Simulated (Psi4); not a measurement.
**CH5BO (SMILES CBO) at PBE0/aug-pcseg-2 (density fitting, sweep point 3)**

Aim: the vertical ionisation energy of CH5BO at PBE0/aug-pcseg-2 (density fitting, sweep point 3), from 2 runs. 

The calculation is run with Psi4 1.11.

## 1. The structure to begin with

CH5BO: 8 atoms, total charge 0, spin state singlet. As SMILES, `CBO`. The shape is that of a PBE0-D4/def2-TZVP optimisation. This is one conformer, not always the lowest.

Bond lengths: C1–B2 1.559 Å, B2–O3 1.357 Å, C1–H4 1.092 Å, C1–H5 1.096 Å, C1–H6 1.096 Å, B2–H7 1.207 Å, O3–H8 0.960 Å. Angles: C1–B2–O3 119.4°, C1–B2–H7 121.8°, O3–B2–H7 118.7°, B2–C1–H4 113.4°, B2–C1–H5 110.2°, B2–C1–H6 110.2°, B2–O3–H8 113.1°, H4–C1–H5 108.7°, H4–C1–H6 108.7°, H5–C1–H6 105.3°.

## 2. The energy at PBE0/aug-pcseg-2 (density fitting, sweep point 3)

Contents of calc.dat:

```
memory 1600 mb

molecule geom {
  0 1
  C     -1.16898458     1.34227247    -0.61340510
  B      0.96149265    -0.45372324     0.34052865
  O      0.45485708    -2.94476022     0.67198661
  H     -2.96365748     0.38021290    -0.94372923
  H     -0.58298051     2.27730895    -2.36574814
  H     -1.47493124     2.87257268     0.74776463
  H      3.06230118     0.30821433     0.79519675
  H      1.88632462    -3.88981225     1.26177013
  units au
  symmetry c1
}

set globals {
  basis aug-pcseg-2
  puream true
  scf_type df
  dft_radial_points 99
  dft_spherical_points 590
}

E, wfn = energy("pbe0", return_wfn=True)
```

Started as:

```console
psi4 calc.dat calc.out -n 1
```

calc.out (excerpt; [...] marks lines left out):

```text
[...]
  Running in c1 symmetry.
[...]
  Nuclear repulsion =   66.592600909552957
[...]
  Multiplicity = 1
[...]
  Nalpha       = 12
  Nbeta        = 12
[...]
    Number of basis functions: 253
[...]
   @DF-RKS iter   1:  -140.74164517692427   -4.27345e-01   3.68404e-03 DIIS/ADIIS
[...]
   @DF-RKS iter   7:  -141.12863859330210   -6.67426e-07   4.98531e-07 DIIS
[...]
    Orbital Energies [Eh]
    ---------------------
    Doubly Occupied:
       1A    -19.224064     2A    -10.188025     3A     -6.792275
       4A     -1.059730     5A     -0.716464     6A     -0.574546
       7A     -0.475291     8A     -0.415521     9A     -0.407373
      10A     -0.384893    11A     -0.373090    12A     -0.315794
[...]
  @DF-RKS Final Energy:  -141.12863859330210
   => Energetics <=
    Nuclear Repulsion Energy =             66.5926009095529565
    One-Electron Energy =                -322.8540204150292539
    Two-Electron Energy =                 130.1662246266833165
    DFT Exchange-Correlation Energy =     -15.0334437145091275
    Empirical Dispersion Energy =           0.0000000000000000
    VV10 Nonlocal Energy =                  0.0000000000000000
    Total Energy =                       -141.1286385933020995
[...]
 Multipole Moments:
 ------------------------------------------------------------------------------------
     Multipole            Electronic (a.u.)      Nuclear  (a.u.)        Total (a.u.)
 ------------------------------------------------------------------------------------
 L = 1.  Multiply by 2.5417464519 to convert [e a0] to [Debye]
 Dipole X            :          1.0514777           -0.6891150            0.3623627
 Dipole Y            :         -2.8095557            2.7164517           -0.0931040
 Dipole Z            :          0.8396963           -0.7182437            0.1214525
 Magnitude           :                                                    0.3933520
[...]
```

Wall time 2.2 min (1 thread of Intel Xeon at 2.50GHz (Skylake/Cascade Lake), shared host); peak memory 1.1 GiB.

## 3. The doublet cation, same level

Contents of job.inp:

```
memory 1600 mb

molecule {
  1 2
  C     -1.16898458     1.34227247    -0.61340510
  B      0.96149265    -0.45372324     0.34052865
  O      0.45485708    -2.94476022     0.67198661
  H     -2.96365748     0.38021290    -0.94372923
  H     -0.58298051     2.27730895    -2.36574814
  H     -1.47493124     2.87257268     0.74776463
  H      3.06230118     0.30821433     0.79519675
  H      1.88632462    -3.88981225     1.26177013
  units bohr
  symmetry c1
}

set globals {
  basis aug-pcseg-2
  reference uks
  puream true
  scf_type df
  dft_radial_points 99
  dft_spherical_points 590
  maxiter 150
}

energy('pbe0')
```

Started as:

```console
psi4 job.inp job.out -n 1
```

job.out (excerpt; [...] marks lines left out):

```text
[...]
  Running in c1 symmetry.
[...]
  Nuclear repulsion =   66.592600909552957
[...]
  Multiplicity = 2
[...]
  Nalpha       = 12
  Nbeta        = 11
[...]
    Number of basis functions: 253
[...]
   @DF-UKS iter   1:  -140.43596044889364   -1.21660e-01   3.13151e-03 DIIS/ADIIS
[...]
   @DF-UKS iter  10:  -140.72110812798905   -4.93904e-07   4.58466e-07 DIIS
[...]
   @S^2 Observed:                7.559724401E-01
[...]
    Orbital Energies [Eh]
    ---------------------
    Alpha Occupied:
       1A    -19.518001     2A    -10.476227     3A     -7.115123
       4A     -1.342733     5A     -0.998470     6A     -0.851051
       7A     -0.788760     8A     -0.698847     9A     -0.678679
      10A     -0.654869    11A     -0.638319    12A     -0.633797
    Alpha Virtual:
      13A     -0.260658    14A     -0.177656    15A     -0.143446
      16A     -0.126377    17A     -0.110239    18A     -0.096110
      19A     -0.086149    20A     -0.079932    21A     -0.076056
      22A     -0.067916    23A     -0.063515    24A     -0.055998
      25A     -0.041151    26A     -0.036028    27A     -0.033091
[...]
  @DF-UKS Final Energy:  -140.72110812798905
   => Energetics <=
    Nuclear Repulsion Energy =             66.5926009095529565
    One-Electron Energy =                -316.1101578462075281
    Two-Electron Energy =                 123.5590047320994103
    DFT Exchange-Correlation Energy =     -14.7625559234339043
    Empirical Dispersion Energy =           0.0000000000000000
    VV10 Nonlocal Energy =                  0.0000000000000000
    Total Energy =                       -140.7211081279890550
[...]
 Multipole Moments:
 ------------------------------------------------------------------------------------
     Multipole            Electronic (a.u.)      Nuclear  (a.u.)        Total (a.u.)
 ------------------------------------------------------------------------------------
 L = 1.  Multiply by 2.5417464519 to convert [e a0] to [Debye]
 Dipole X            :          1.4129304           -0.6891150            0.7238154
 Dipole Y            :         -2.2231397            2.7164517            0.4933120
 Dipole Z            :          0.8307869           -0.7182437            0.1125432
 Magnitude           :                                                    0.8831372
[...]
```

Run time: 4.9 min. Hardware: 1 thread of Intel Xeon at 2.50GHz (Skylake/Cascade Lake), shared host; peak memory 1.2 GiB.

## 4. Outcome

At PBE0/aug-pcseg-2 (density fitting, sweep point 3):

| quantity | value |
| --- | --- |
| singlet CH5BO: total energy | -141.12864 Eh |
| singlet CH5BO: dipole moment | 1.00 D |
| singlet CH5BO: HOMO energy | -8.59 eV |
| singlet CH5BO: LUMO energy | -0.15 eV |
| singlet CH5BO: HOMO–LUMO gap | 8.44 eV |
| doublet cation: total energy | -140.72111 Eh |
| doublet cation: HOMO energy (highest over α and β) | -17.23 eV |
| doublet cation: LUMO energy (lowest over α and β) | -13.59 eV |
| doublet cation: ⟨S²⟩ | 0.756 |
| vertical ionisation energy (to the doublet cation) | 11.089 eV |

**Reading.** The vertical ionisation energy comes to 11.09 eV (256 kcal/mol). The negative HOMO energy of the first species, 8.59 eV, lies 2.50 eV below that difference.
